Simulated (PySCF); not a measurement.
Level of theory: PBE-D3(BJ)/def2-TZVP // B3LYP-D3(BJ)/def2-TZVP (PySCF). All species are isolated molecules in the gas phase. 

Reference species (SMILES): `CC(C)=O` (neutral, multiplicity 1).

The HOMO–LUMO gap is 4.07 eV.

Changed species: `C1COC1`.

Problem. Give the shifts of the HOMO–LUMO gap.

Solution. the HOMO–LUMO gap rises by 2.04 eV, to 6.11 eV.
